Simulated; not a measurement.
The molecule PH, multiplicity 3 (the spin of the measured ground state).

D_e counts from the fitted minimum to each atom's lowest state at the same level, without counterpoise.

Correlated levels freeze the cores.

Codes used: the program with Gaussian orbitals.

PBE/def2-TZVPP gives 313.7 kJ/mol for the bond energy D_e.

**Question.** How do the other levels lie against it? Give each less PBE: r2SCAN/def2-TZVPP, B3LYP/def2-TZVPP, wB97M-V/def2-TZVPP, B2PLYP/def2-TZVPP, CCSD(T)/def2-QZVPP.

**Answer.** r2SCAN/def2-TZVPP 1.6; B3LYP/def2-TZVPP 8.9; wB97M-V/def2-TZVPP 2.5; B2PLYP/def2-TZVPP -3.4; CCSD(T)/def2-QZVPP -11.0 kJ/mol. 3 of 5 lie above PBE; the widest gap is to CCSD(T)/def2-QZVPP.
